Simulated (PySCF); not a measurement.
Lewis adducts of Ga(CH3)3. All species are isolated molecules in the gas phase. One relaxed conformer stands for each flexible species; it need not be the lowest. Strings in code marks are SMILES.

The numbers are results of B3LYP-D3(BJ)/def2-TZVP // PBE0-D3(BJ)/def2-SVP (PySCF), not measurements. B3LYP has the VWN-RPA correlation part, as in Gaussian. Excitations are Tamm–Dancoff values on a coarser integration grid. The basis has no diffuse functions, so Rydberg states are missing or too high.

```json
[
 {"species": "free base N(CH3)3 (`CN(C)C`)", "T1 excitation (TDA) (eV)": "5.55", "dipole moment (D)": "0.38"},
 {"species": "adduct with pyridine ([Ga(CH3)3(pyridine)])", "T1 excitation (TDA) (eV)": "3.51", "dipole moment (D)": "–"},
 {"species": "adduct with NCH", "T1 excitation (TDA) (eV)": "–", "dipole moment (D)": "5.41"},
 {"species": "adduct with CH3CN", "T1 excitation (TDA) (eV)": "–", "dipole moment (D)": "7.10"},
 {"species": "free base CH3CN (`CC#N`)", "T1 excitation (TDA) (eV)": "6.34", "dipole moment (D)": "4.01"},
 {"species": "adduct with H2S", "T1 excitation (TDA) (eV)": "5.42", "dipole moment (D)": "–"},
 {"species": "adduct with CH3OH", "T1 excitation (TDA) (eV)": "5.51", "dipole moment (D)": "–"},
 {"species": "free base S(CH3)2 (`CSC`)", "T1 excitation (TDA) (eV)": "4.88", "dipole moment (D)": "1.51"}
]
```
